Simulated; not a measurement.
in.yaml

```yaml
crystal:
  periodic: [false, false, false]
  atoms:
    - {symbol: Sb, position_ang: [-0.015433, -0.009008, 0.021640]}
    - {symbol: H, position_ang: [-0.016266, -0.025151, -2.100413]}
    - {symbol: H, position_ang: [0.031698, 0.034159, 2.078773]}
basis:
  gaussian: {orbitals: def2-SVP}
total_charge: -1
magnetization: {spin_polarized: false, initial_magnetization: 2}
correlation: {method: fic_mrcisd_q, electrons: outside_noble_gas, active_space: {window: {electrons: 4, orbitals: 4}, states: [{multiplicity: 3, weights: [1, 1]}], root: 5}}
```

```sh
$ dft run in.yaml --threads 1 --pin off --events-out ev --progress --plain --max-ram 2393MiB
```

How does this run end?

Refused. The input was made wrong on purpose (root beyond the states), so the run isn't a sound calculation of what was asked.
```
Error: the active space averages no state 5, counted from zero
```

Time and hardware: the calculation behind this (3 atoms in its input) lasted 0.03 s of wall time on one thread of Arm Neoverse V1. The host was shared with other jobs. The program was a development build.
